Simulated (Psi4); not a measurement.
# LiCl (SMILES [Li][Cl]), step by step, part 2 of 2

Psi4 1.11. Earlier steps stand in the parts before.

## Step 3: The harmonic vibrations at TPSS-D3(BJ)/6-311G(d,p) (density fitting) (run 2)

Input file input.in:

```
memory 1600 mb

molecule mol {
  Li     1.63926938    -0.58548629     0.82397539
  Cl    -1.62355253     0.57987380    -0.81607634
  units au
  symmetry c1
}

set basis 6-311G**
set reference rks
set t 298.15
set rotational_symmetry_number 1

E, wfn = frequency("tpss-d3(bj)", return_wfn=True)
```

Run with:

```bash
$ psi4 -i input.in -o input.out -n 1
```

input.out, cut to the lines that bear on the results:

```text
[...]
  Running in c1 symmetry.
[...]
  Nuclear repulsion =   13.304621179990454
[...]
  Multiplicity = 1
[...]
  Nalpha       = 10
  Nbeta        = 10
[...]
    Number of basis functions: 44
[...]
   @DF-RKS iter   1:  -467.72540859789177   -1.96133e-01   1.02478e-02 DIIS/ADIIS
[...]
   @DF-RKS iter   9:  -467.83275525137765    5.68434e-14   1.10783e-09 DIIS
[...]
  @DF-RKS Final Energy:  -467.83275525137765
   => Energetics <=
    Nuclear Repulsion Energy =             13.2974460243805037
    One-Electron Energy =                -673.4270013091415876
    Two-Electron Energy =                 222.5013007764771942
    DFT Exchange-Correlation Energy =     -30.2035848140507888
    Empirical Dispersion Energy =          -0.0009159290430260
    VV10 Nonlocal Energy =                  0.0000000000000000
    Total Energy =                       -467.8327552513776482
[...]
 Multipole Moments:
 ------------------------------------------------------------------------------------
     Multipole            Electronic (a.u.)      Nuclear  (a.u.)        Total (a.u.)
 ------------------------------------------------------------------------------------
 L = 1.  Multiply by 2.5417464519 to convert [e a0] to [Debye]
 Dipole X            :         -0.0000000           -0.0000000           -0.0000000
 Dipole Y            :         -0.0000000            0.0000000           -0.0000000
 Dipole Z            :          4.1305264           -1.3122906            2.8182357
 Magnitude           :                                                    2.8182357
[...]
  -Total Gradient:
     Atom            X                  Y                   Z
    ------   -----------------  -----------------  -----------------
       1        0.000000000000    -0.000000000000     0.000180563159
       2        0.000000000000    -0.000000000000    -0.000127391562
[...]
  ==> Harmonic Vibrational Analysis <==
[...]
  Freq [cm^-1]                 632.5717
[...]
  IR activ [km/mol]            130.9424
[...]
  Total E_0, Enthalpy at 0 [K]                                                         -467.83131443 [Eh]
[...]
  Total H, Enthalpy at  298.15 [K]                                                     -467.82786689 [Eh]
[...]
  Total G, Gibbs energy at  298.15 [K]                                                 -467.85201321 [Eh]
[...]
```

Wall time 16 s (1 thread of Intel Xeon 6975P-C (Granite Rapids), shared host); peak memory 0.35 GiB.

## Step 4: A single-point energy at CCSD(T)/def2-TZVP (run 3)

Input file input.dat:

```
memory 1600 MB

molecule system {
  Li     0.867464    -0.309826     0.436029
  Cl    -0.859147     0.306856    -0.431849
}

set {
  basis           def2-TZVP
  scf_type        pk
  num_frozen_docc 5
}

result, w = energy('ccsd(t)', return_wfn=True)
```

Run with:

```bash
$ psi4 -n 1 input.dat output.dat
```

output.dat, cut to the lines that bear on the results:

```text
[...]
  Running in c2v symmetry.
[...]
  Nuclear repulsion =   13.304621167852513
[...]
  Multiplicity = 1
[...]
  Nalpha       = 10
  Nbeta        = 10
[...]
    Number of basis functions: 51
[...]
   @RHF iter   1:  -466.99873847770868   -4.32115e-01   9.80626e-03 DIIS/ADIIS
[...]
   @RHF iter  10:  -467.04022642900406   -1.70530e-13   4.36201e-09 DIIS
[...]
    Orbital Energies [Eh]
    ---------------------
    Doubly Occupied:
       1A1  -104.723254     2A1   -10.452137     3A1    -7.918600
       1B1    -7.918341     1B2    -7.918341     4A1    -2.483952
       5A1    -0.970146     6A1    -0.405448     2B2    -0.376995
       2B1    -0.376995
[...]
  @RHF Final Energy:  -467.04022642900406
   => Energetics <=
    Nuclear Repulsion Energy =             13.3046211678525133
    One-Electron Energy =                -673.6012774935927609
    Two-Electron Energy =                 193.2564298967362504
    Total Energy =                       -467.0402264290040648
[...]
 Multipole Moments:
 ------------------------------------------------------------------------------------
     Multipole            Electronic (a.u.)      Nuclear  (a.u.)        Total (a.u.)
 ------------------------------------------------------------------------------------
 L = 1.  Multiply by 2.5417464519 to convert [e a0] to [Debye]
 Dipole X            :          0.0000000            0.0000000            0.0000000
 Dipole Y            :          0.0000000           -0.0000000           -0.0000000
 Dipole Z            :          4.2266219           -1.3115829            2.9150390
 Magnitude           :                                                    2.9150390
[...]
      * MP2 total energy                      = -467.267937984706009
[...]
      * CCSD total energy                     = -467.289483160093482
[...]
      * CCSD(T) total energy                  = -467.297350204709915
[...]
```

Wall time 4.8 s (1 thread of Intel Xeon 6975P-C (Granite Rapids), shared host); peak memory 0.21 GiB.

## Step 5: What came out

What follows sums up all 2 parts.

| quantity | value |
| --- | --- |
| run 1, TPSS-D3(BJ)/6-311G**: total energy at the end | -467.83276 Eh |
| run 1, TPSS-D3(BJ)/6-311G**: dipole moment | 7.16 D |
| run 1, TPSS-D3(BJ)/6-311G**: HOMO energy | -5.98 eV |
| run 1, TPSS-D3(BJ)/6-311G**: LUMO energy | -1.78 eV |
| run 1, TPSS-D3(BJ)/6-311G**: HOMO–LUMO gap | 4.20 eV |
| run 1, TPSS-D3(BJ)/6-311G**: bond length | 2.028 Å |
| run 1, TPSS-D3(BJ)/6-311G**: dispersion energy | -2.40 kJ/mol |
| run 2, TPSS-D3(BJ)/6-311G**: harmonic wavenumber | 633 cm⁻¹ |
| run 2, TPSS-D3(BJ)/6-311G**: zero-point energy | 3.8 kJ/mol |
| run 2, TPSS-D3(BJ)/6-311G**: ideal-gas entropy at 298.15 K (symmetry number 1 as used) | 50.8 cal/(mol K) |
| run 3, CCSD(T)/def2-TZVP: total energy | -467.29735 Eh |
| run 3, CCSD(T)/def2-TZVP: HOMO energy (Hartree–Fock orbitals) | -10.26 eV |
| run 3, CCSD(T)/def2-TZVP: LUMO energy (Hartree–Fock orbitals) | -0.17 eV |
| run 3, CCSD(T)/def2-TZVP: HOMO–LUMO gap (Hartree–Fock orbitals) | 10.09 eV |
| run 3, CCSD(T)/def2-TZVP: correlation energy (5 core orbitals frozen) | -257.1 mEh |
| run 3, CCSD(T)/def2-TZVP: (T) correction | -7.87 mEh |
| run 3, CCSD(T)/def2-TZVP: T1 diagnostic | 0.005 |

What this shows: The optimisation (run 1, TPSS-D3(BJ)/6-311G**) took 3 steps and changed the energy by -0.001 eV. The one mode (run 2, TPSS-D3(BJ)/6-311G**) is real, so the shape is a minimum at this level. At TPSS-D3(BJ)/6-311G**: Experiment gives 643 cm⁻¹ for the harmonic wavenumber (Huber and Herzberg, Constants of Diatomic Molecules), so the computed value is 11 cm⁻¹ (1.7 %) too low. The triples (run 3, CCSD(T)/def2-TZVP) make up 3.1 % of the correlation energy.
